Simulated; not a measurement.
A nudged elastic band was laid between two geometries of H3P + H4Si (9 atoms, charge 0, multiplicity 1).

All numbers below come from RKS PBE-D4/cc-pVDZ.

```
movable images  : 5
climbing image  : yes
spring          : 5.0 eV/Å²
optimiser       : quadratic models (default)
start path      : through a guess of the saddle point
force threshold : 0.05 eV/Å
iteration limit : 60
end points      : relaxed
```

Initial state:

```xyz
9
Properties=species:S:1:pos:R:3
Si 0.539 -0.063 -0.209
H 0.816 -0.051 1.272
H 1.836 0.070 -0.965
H -0.368 1.089 -0.560
H -0.131 -1.360 -0.583
P -3.296 0.178 1.462
H -2.754 -0.634 0.393
H -3.486 -0.974 2.315
H -1.981 0.433 2.008
```

Final state:

```xyz
9
Properties=species:S:1:pos:R:3
Si -0.552 -0.167 -0.562
H 0.317 0.294 2.933
H 0.654 0.234 0.250
H -0.619 0.708 -1.789
H -0.398 -1.606 -0.990
P -2.429 0.221 0.689
H -3.268 -0.498 -0.246
H -2.213 -0.951 1.506
H -0.314 0.453 3.342
```

**Question.** Which bonds break or form, and what moves?

**Answer.** Bonds broken: Si1–H2, P6–H9. Bonds formed: Si1–P6, H2–H9. H3P + H4Si becomes H2 + H5PSi.

**Question.** Give the energies along the band, and the barrier.

**Answer.** It converged. The highest image is number 3 of 0 to 6, 59.2 kcal/mol above the first end and 59.4 kcal/mol above the last; the last end lies 0.3 kcal/mol below the first. Neighbouring images differ by up to 2.6 eV, so the band resolves the path poorly. A vibrational analysis at the climbing image gives one clearly imaginary mode, 1452i cm⁻¹: a first-order saddle point. The orbitals stay closed-shell, which can raise the energy where a bond breaks towards radicals; this wasn't checked here.

```
image  path coordinate (Å)  energy (kcal/mol)  Si1–H2 (Å)  P6–H9 (Å)  Si1–P6 (Å)
    0                 0.00                0.0        1.51       1.45        4.19
    1                 2.00                0.0        1.51       1.45        3.91
    2                 4.00                1.2        1.51       1.44        3.67
    3                 5.99               59.2        1.76       1.87        2.67
    4                 8.43                0.3        3.55       3.26        2.29
    5                10.87               -0.2        3.45       3.83        2.29
    6                13.31               -0.3        3.63       3.40        2.29
```

**Question.** What is the geometry of the highest image?

**Answer.** 
```xyz
9
Properties=species:S:1:pos:R:3
Si -0.127 0.104 -0.031
H 0.011 -1.059 1.287
H 1.290 0.485 0.388
H -0.694 1.441 -0.504
H -0.146 -0.942 -1.104
P -2.698 -0.145 0.639
H -2.858 -1.278 1.534
H -2.603 0.789 1.740
H -0.999 -0.708 1.183
```

The band took 32 iterations and about 4 core-minutes.

The run took 4.4 min on 1 thread of Arm Neoverse V1 (shared host), peak memory 0.11 GiB.
